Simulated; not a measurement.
Basis-set extrapolation for `NPNCF` (PBE0-D4/def2-TZVP geometry, frozen core). Multiplicity 1, RHF reference.

```tsv
	def2-TZVPP	def2-QZVPP
HF	-590.573274	-590.595168
MP2 correlation	-0.997813	-1.076640
CCSD(T) correlation	-1.073769	not run
```

Energies in hartree. Use E(X) = E(∞) + A·exp(−7.88·√X) for Hartree–Fock and E(X) = E(∞) + B·X^(−2.97) for correlation, with X = 3 and 4, and add CCSD(T) minus MP2 of the smaller set to the MP2 limit.

**Question.** What is the CCSD(T) energy at the basis-set limit?

**Answer.** HF limit: -590.595168 + (-0.021894) × 0.13774 = -590.59818. MP2 limit: -1.076640 + (-0.078827) × 0.74074 = -1.13503. Higher-order term: -1.073769 − (-0.997813) = -0.07596. Total: -591.80917 hartree, 425.7 kJ/mol below CCSD(T)/def2-TZVPP.

Wall-clock times of runs on this molecule (11 atoms): PBE0-D4/def2-TZVPP single point, 1.1 s; PBE0-D4/def2-TZVP vibrational analysis, 57 s. They ran on 4 threads of AMD EPYC 9R45. The hosts were shared, and the program was a development build.
